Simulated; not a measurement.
## BeLi⁻, singlet: the ladder up to full CI

Geometry: a point of a stretch scan, not a stationary point.

```xyz
2

Li    0.0000    0.0000    0.0000
Be    0.0000    0.0000    3.2260
```

Basis aug-cc-pVTZ. Only valence electrons are correlated (noble-gas cores frozen), which leaves 4 electrons in 90 orbitals. Prefix R: restricted or restricted open-shell reference; prefix U: unrestricted. Active spaces: valence = (4e, 8o) chosen from the atoms' valence shells. The metal's outer-core shells are frozen, which leaves out core–valence correlation.

Full CI is exact within this basis and frozen core; it isn't the basis-set limit. The frozen core follows each run's orbitals, which can shift R against U totals by a few meV.

Unrestricted rows (U) aren't spin-pure: their determinants' ⟨S²⟩ exceeds S(S+1) by up to 0.90, so they mix in states of higher spin.

```
UHF ⟨S²⟩                          : 0.899
T1 diagnostic (RCCSD)             : 0.0681
largest doubles amplitude (RCCSD) : 0.119
```

```json
{"level": "RHF", "E − E(full CI) (kJ/mol)": "224.3", "share of correlation (%)": "0.00", "wall time": "–"}
{"level": "UHF", "E − E(full CI) (kJ/mol)": "180.6", "share of correlation (%)": "19.49", "wall time": "–"}
{"level": "RMP2", "E − E(full CI) (kJ/mol)": "77.3", "share of correlation (%)": "65.53", "wall time": "–"}
{"level": "UMP2", "E − E(full CI) (kJ/mol)": "79.4", "share of correlation (%)": "64.59", "wall time": "–"}
{"level": "RCCSD", "E − E(full CI) (kJ/mol)": "14.0", "share of correlation (%)": "93.75", "wall time": "–"}
{"level": "UCCSD", "E − E(full CI) (kJ/mol)": "18.6", "share of correlation (%)": "91.70", "wall time": "–"}
{"level": "RCCSD(T)", "E − E(full CI) (kJ/mol)": "3.4", "share of correlation (%)": "98.48", "wall time": "5.5 s"}
{"level": "UCCSD(T)", "E − E(full CI) (kJ/mol)": "9.1", "share of correlation (%)": "95.95", "wall time": "23 s"}
{"level": "BCCD(T)", "E − E(full CI) (kJ/mol)": "3.7", "share of correlation (%)": "98.34", "wall time": "1.5 s"}
{"level": "RCCSDT", "E − E(full CI) (kJ/mol)": "1.0", "share of correlation (%)": "99.54", "wall time": "–"}
{"level": "UCCSDT", "E − E(full CI) (kJ/mol)": "1.7", "share of correlation (%)": "99.23", "wall time": "–"}
{"level": "RCCSDT(Q)", "E − E(full CI) (kJ/mol)": "0.1", "share of correlation (%)": "99.95", "wall time": "14 s"}
{"level": "UCCSDT(Q)", "E − E(full CI) (kJ/mol)": "0.0", "share of correlation (%)": "100.00", "wall time": "1.9 min"}
{"level": "CASSCF (valence space)", "E − E(full CI) (kJ/mol)": "46.9", "share of correlation (%)": "79.07", "wall time": "–"}
{"level": "NEVPT2 (valence space)", "E − E(full CI) (kJ/mol)": "18.2", "share of correlation (%)": "91.91", "wall time": "1.6 s"}
```

The correlation energy at full CI, counted from RHF, is -2.325 eV. That run took 91 s on 1 thread of Arm Neoverse V2, shared host over 4,053,393 determinants.

Times hold each run's SCF and search for its determinant on a shared host, so for small cases they say little of a method's own cost; they ran on 1 thread of Arm Neoverse V2.

The full-CI state has the irrep A1 of C2v, in the program's axes (one component, if the state is degenerate).

Natural occupations of full CI about the gap: 1.831 1.668 0.212 0.070 0.070 0.040 0.040 0.023 0.013 0.011; effectively unpaired electrons, Σ n²(2−n)², 0.60.
